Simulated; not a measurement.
# Molecular dynamics of C2H3S, charge +1

input.yaml

```yaml
crystal:
  periodic: [false, false, false]
  atoms:
    - { symbol: C, position_ang: [-0.745824, 0.283825, -0.707094] }
    - { symbol: C, position_ang: [0.050769, 0.035297, 0.292392] }
    - { symbol: S, position_ang: [0.918476, -0.179532, 1.636249] }
    - { symbol: H, position_ang: [-1.563596, -0.418517, -0.973612] }
    - { symbol: H, position_ang: [-0.612622, 1.192504, -1.331284] }
    - { symbol: H, position_ang: [1.952798, -0.913577, 1.08335] }
total_charge: 1
basis:
  gaussian: { orbitals: def2-SVP }
hamiltonian:
  xc: revpbe
  dispersion: d4
md:
  timestep: 0.5
  n_steps: 250
  ensemble: nvt_nose_hoover
  temperature: 300.0
  initial_velocities: maxwell_boltzmann
  seed: 237494
```

Command:

```bash
$ dft run input.yaml --threads 1 --pin off --max-ram 2048MiB --backend cpu --events-out ev --progress --plain --runs-dir out
```

It starts from a relaxed structure.

Output, in part (step lines, the closing report, with atoms numbered from 0):

```
md step     0: t =     0.00 fs  T =   300.0 K  F+E_penalty+E_count = -12941.34511019 eV  E_kin = 0.155112 eV  conserved = -12941.18999819 eV  (25 SCF iters)
[... lines left out ...]
Total energy: -12941.23996734 eV, -475.5817969122 hartree
Atom 0 at    -0.752240     0.289348    -0.706420 Å, force    -0.902583    -0.465382    -1.100727 eV/Å
Atom 1 at     0.035365     0.044017     0.291385 Å, force     0.456371    -0.174766     0.720825 eV/Å
Atom 2 at     0.925883    -0.185639     1.643990 Å, force     0.068539     0.118261    -0.831687 eV/Å
Atom 3 at    -1.642200    -0.349795    -1.027247 Å, force     0.745803     0.202101     0.568885 eV/Å
Atom 4 at    -0.568359     1.076920    -1.473368 Å, force     0.129296     0.279573     0.399698 eV/Å
Atom 5 at     2.011560    -0.842191     1.036842 Å, force    -0.497426     0.040213     0.243005 eV/Å
Dipole moment:    -0.003815    -0.076280    -0.387932 e Å
```

The steps, from the saved trajectory:

| time (fs) | T (K) | potential energy less start (eV) | conserved less start (meV/atom) |
| --- | --- | --- | --- |
| 0.0 | 300 | 0.000 | 0.00 |
| 4.0 | 166 | 0.070 | 0.06 |
| 8.0 | 54 | 0.128 | 0.07 |
| 12.0 | 83 | 0.113 | 0.05 |
| 16.0 | 175 | 0.065 | 0.03 |
| 20.0 | 209 | 0.049 | 0.05 |
| 24.0 | 200 | 0.054 | 0.05 |
| 28.0 | 152 | 0.080 | 0.03 |
| 32.0 | 55 | 0.131 | 0.05 |
| 36.0 | 115 | 0.101 | 0.06 |
| 40.0 | 219 | 0.048 | 0.04 |
| 44.0 | 203 | 0.058 | 0.04 |
| 48.0 | 156 | 0.084 | 0.04 |
| 52.0 | 137 | 0.096 | 0.06 |
| 56.0 | 141 | 0.095 | 0.05 |
| 60.0 | 133 | 0.101 | 0.05 |
| 64.0 | 222 | 0.058 | 0.04 |
| 68.0 | 223 | 0.061 | 0.04 |
| 72.0 | 131 | 0.111 | 0.06 |
| 76.0 | 129 | 0.114 | 0.05 |
| 80.0 | 175 | 0.093 | 0.05 |
| 84.0 | 196 | 0.086 | 0.06 |
| 88.0 | 190 | 0.093 | 0.06 |
| 92.0 | 212 | 0.085 | 0.05 |
| 96.0 | 179 | 0.107 | 0.05 |
| 100.0 | 157 | 0.121 | 0.07 |
| 104.0 | 240 | 0.083 | 0.06 |
| 108.0 | 269 | 0.073 | 0.04 |
| 112.0 | 146 | 0.142 | 0.07 |
| 116.0 | 142 | 0.147 | 0.08 |
| 120.0 | 263 | 0.089 | 0.07 |
| 124.0 | 271 | 0.092 | 0.07 |

The run went to its last step. The conserved energy stayed within 0.091 meV per atom of its start (net change 0.087 meV per atom), so the integration is sound. The mean temperature of the second half is 35 % below the set value. A run of 0.12 ps of so small a system gives no equilibrium averages. Limits of this set-up: the dipole of an ion depends on the origin.

The same pairs are bonded in the first frame and the last. Pairs count as bonded within 1.25 times the sum of covalent radii (0.12 Å more for H–H).

Last frame:

```xyz
6
Properties=species:S:1:pos:R:3
C -0.752 0.289 -0.706
C 0.035 0.044 0.291
S 0.926 -0.186 1.644
H -1.642 -0.350 -1.027
H -0.568 1.077 -1.473
H 2.012 -0.842 1.037
```

The run took 11 min on 1 CPU thread of a shared host.
